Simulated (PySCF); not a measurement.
Structure problem from calculated spectra and properties.

Formula: C12H10N2.

- Triplet: lowest triplet excitation (Tamm–Dancoff): 1.84 eV [TDA B3LYP/def2-SVPD]
- Couplings: largest of the computed one-bond spin–spin couplings (means over like bonds): 13C–1H +171.5 (×4), 13C–1H +167.9 (×4), 13C–1H +167.3 (×2) Hz [B3LYP/pcJ-1, spin–dipole term left out]
- Polarisability: 184.0 au [B3LYP/def2-SVPD]
- UV, strongest line: among the 10 lowest singlet transitions: S2 at 3.71 eV (334 nm, f = 0.773) [TDDFT B3LYP/def2-SVPD]
- UV, first state: lowest singlet excitation: 2.49 eV (497 nm, f = 0.000) [TDDFT B3LYP/def2-SVPD]
- NMR, other nuclei: isotropic shieldings of nuclei other than C and H, by class: -309 (2 N) ppm [GIAO PBE0/pcSseg-1]
- 13C NMR: chemical shifts (computed TMS as zero) by class: 155.3 (2 C), 138.0 (2 C), 134.3 (4 C), 129.6 (4 C) ppm [GIAO PBE0/pcSseg-1]
- Dipole: 0.00 D [B3LYP/def2-SVPD]
- Rotational structure: rotational constants A, B, C: 2.738, 0.294, 0.266 GHz [PBE0-D3(BJ)/def2-SVP]

The electronic properties come from PySCF, for the isolated species, density fitting. Levels stand in brackets. The structure is a single PBE0-D3(BJ)/def2-SVP conformer in the gas phase; no vibrational or solvent corrections. NMR classes are plain means over equivalent atoms (diastereotopic ones count apart unless rotation or inversion swaps them), as if these changed places fast.

Task: Propose a structure and show how it fits.

Result: Numbering: `[cH:1]1[cH:2][cH:3][c:4](/[N:5]=[N:6]/[c:7]2[cH:8][cH:9][cH:10][cH:11][cH:12]2)[cH:13][cH:14]1`. Its formula, C12H10N2, gives 9 degrees of unsaturation: 2 rings and 7 π bonds in the structure found (Kekulé form). 12 carbons fall into 4 classes; from least to most shielded: aromatic carbon bearing nitrogen [C4/C7] (155.3 ppm, 2 C), aromatic CH carbon [C1/C10] (138.0 ppm, 2 C), aromatic CH carbon [C2/C9/C11/C14] (134.3 ppm, 4 C), aromatic CH carbon [C3/C8/C12/C13] (129.6 ppm, 4 C, up to 22.9 ppm apart in this geometry). The other shieldings belong to: -309 ppm, azo nitrogen [N5/N6]. The couplings run between: +171.5 Hz, aromatic CH carbon [C3] and its hydrogen (with 3 like pairs); +167.9 Hz, aromatic CH carbon [C2] and its hydrogen (with 3 like pairs); +167.3 Hz, aromatic CH carbon [C1] and its hydrogen (with 1 like pair). S1 is mainly HOMO→LUMO (weight 0.99); the largest Löwdin shares of the orbital it empties are 0.38 on each of 2 atoms of one kind (azo nitrogen) and 0.06 on each of 2 atoms of one kind (aromatic carbon bearing nitrogen), of the orbital it fills 0.22 on each of 2 atoms of one kind (azo nitrogen) and 0.07 on each of 2 atoms of one kind (aromatic CH carbon). The vanishing dipole is forced by symmetry. The optimised geometry has point group C2h and is an asymmetric top. Structure: azobenzene, `c1ccccc1/N=N/c1ccccc1`. The assignments are read from this structure; whether some other isomer fits the data as well wasn't checked.

The values belong to the conformer `[cH:1]1[cH:2][cH:3][c:4](/[N:5]=[N:6]/[c:7]2[cH:8][cH:9][cH:10][cH:11][cH:12]2)[cH:13][cH:14]1`: C3–C4–N5–N6 180°, N5–N6–C7–C8 0°.

Wall-clock times with 24 atoms in the input: PBE0/pcSseg-1 NMR shielding, 75 s; TDDFT B3LYP/def2-SVPD, 2 min; B3LYP/pcJ-1 indirect spin-spin coupling, 2.9 min; PBE0-D3(BJ)/def2-SVP geometry optimisation, 6.7 min. They ran on 2 threads of Intel Xeon. This isn't a like-for-like benchmark. The hosts were shared with other jobs.
